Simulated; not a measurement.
Compare A (`C/C(F)=C\O`) with its isomer B (`C=C(F)OC`).

Calculated with an electronic-structure code (gas phase, PBE0-D4/def2-TZVP geometries, no zero-point term in ΔE). CBS: MP2 limit from def2 TZ/QZ plus the TZ coupled-cluster correction, frozen cores. DFT in def2-TZVPP. B3LYP here is the variant with VWN-RPA as its local correlation; programs differ in this. One conformer a species, not always the lowest.

Q: Which is lower in electronic energy at CCSD(T)/CBS, and by how much? (Estimate.)

A: The calculation gave: A, by 25.8 kJ/mol.

Q: Give E(B) − E(A) in kJ/mol with MP2/def2-TZVPP, ωB97M-V, r2SCAN-D4, PBE-D4, B3LYP-D4, PBE0-D4, B3LYP. (An estimate is asked.)

A: the program gave: MP2/def2-TZVPP 23.8, ωB97M-V 21.4, r2SCAN-D4 21.0, PBE-D4 26.6, B3LYP-D4 20.8, PBE0-D4 25.5, B3LYP 20.2. None reverses the order clearly.

Largest T1 diagnostic: 0.012.

In def2-TZVPP, CCSD(T) changes the Hartree–Fock value by +12.5 kJ/mol (the triples alone add +0.7 kJ/mol) and MP2 changes it by +14.3 kJ/mol.

Wall times of runs on species here (10 atoms): PBE0-D4/def2-TZVPP single point (2 runs), 1.5 to 1.9 s each; PBE0-D4/def2-TZVP vibrational analysis, 99 s. They ran on 4 threads of Arm Neoverse V2 or Intel Xeon Platinum 8259CL. The hosts were shared, so the times are rough. The program was a development build.
